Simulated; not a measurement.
in.yaml

```yaml
crystal:
  periodic: [false, false, false]
  atoms:
    - {symbol: As, position_ang: [0.000000, 0.000000, 1.345822]}
    - {symbol: Na, position_ang: [0.000000, 0.000000, -5.354420]}
    - {symbol: H, position_ang: [0.000000, 0.000000, 4.008599]}
basis:
  gaussian: {orbitals: 6-31G}
magnetization: {spin_polarized: true, initial_magnetization: 3}
hamiltonian: {xc: {name: r2SCAN}}
```

```sh
$ dft run in.yaml --threads 1 --pin off --events-out ev --progress --plain --max-ram 2393MiB
```

**Question.** Roughly how long does this take on 1 thread of Arm Neoverse V1, shared host, and how much host memory?

**Answer.** 16 s wall and 0.14 GiB.

```
418 factors; integrals over basis functions are off by at most 5.7e-4 eV
mean field evaluation 1: about -65254.2818 eV, gradient 9.1e0 eV
mean field evaluation 2: about -65173.4162 eV, gradient 4.1e1 eV
mean field evaluation 4: about -65254.8042 eV, gradient 6.3e0 eV
mean field evaluation 8: about -65257.2195 eV, gradient 4.8e0 eV
mean field evaluation 16: about -65258.0726 eV, gradient 6.0e-4 eV
mean field evaluation 32: about -65258.0726 eV, gradient 1.4e-5 eV
mean field evaluation 64: about -65258.0724 eV, gradient 7.4e-2 eV
mean field -65258.07255106 eV, -2398.1899327413 hartree, gradient 6.3e-6 eV, S^2 4.363892; 5 other end points of the search recorded, 0 dependent functions left out
reference -65258.07258288 eV, -2398.1899339106 hartree; 24, 21 occupied and 20, 23 virtual orbitals, 418 factors
Total energy: -65258.07258288 eV, -2398.1899339106 hartree
```
